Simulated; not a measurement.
# Cohesive energy of Cd (hcp, P6₃/mmc) (energy to part it into free atoms): levels of theory

We look at the cohesive energy of Cd (hcp, P6₃/mmc) (energy to part it into free atoms). Reaction: Cd (hcp) → Cd (atom). The value is per atom of the solid.

Setting: static, neutral cells (PAW) whose structures rest at the PBE level. The program runs with its default PAW set. Other levels take these structures, unless marked own geometry. The lattices are those relaxed with PBE, so at other levels the solids can be strained, which adds to the spread. A dispersion term (D3(BJ), or D4 for r2SCAN) was computed beside these levels and is taken off wherever the name lacks it.

```csv
Method,value (eV/atom)
PBE,0.75
PBE+D3(BJ),1.16
LDA,1.45
PBEsol,1.17
RPBE,0.35
r2SCAN+D4,…
r2SCAN (own geometry),…
```

### Question
Fill in the missing entries.

### Answer

- r2SCAN+D4, value (eV/atom): 1.19
- r2SCAN (own geometry), value (eV/atom): 1.07

The levels span 1.10 eV/atom, from RPBE (0.35) to LDA (1.45).

Rough cost of one single point on Cd (hcp), against PBEsol's on the same shared machine and with each level's own mesh and cutoff: r2SCAN about 2 times.
